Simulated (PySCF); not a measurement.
Constitutional and geometric isomers with formula C4H8. Isolated molecules, 0 K electronic values unless said otherwise. One relaxed conformer stands for each flexible species; it need not be the lowest. Strings in code marks are SMILES.

Method: TPSSh-D3(BJ)/def2-TZVP // CAM-B3LYP-D3(BJ)/def2-TZVP in PySCF. All candidates: neutral, multiplicity 1. Delta-SCF ions had no search for a lower state. Excitations are Tamm–Dancoff values on a coarser integration grid. The basis has no diffuse functions, so Rydberg states are missing or too high.

- T1 excitation (TDA): 4.52 eV
- brightest of the four lowest singlets (TDA): 7.92 eV
- vertical ionisation energy (Delta-SCF): 9.52 eV

Question: Say which member has these values.
A) `C/C=C\C`
B) `C=C(C)C`
C) `C=CCC` (C–C–C–C torsion 120°)
D) `C/C=C/C`

Answer: C, `C=CCC` (C–C–C–C torsion 120°). The others give `C/C=C\C`: 4.51 eV, 7.94 eV, 9.03 eV; `C=C(C)C`: 4.46 eV, 7.76 eV, 9.16 eV; `C/C=C/C`: 4.48 eV, 7.83 eV, 9.02 eV
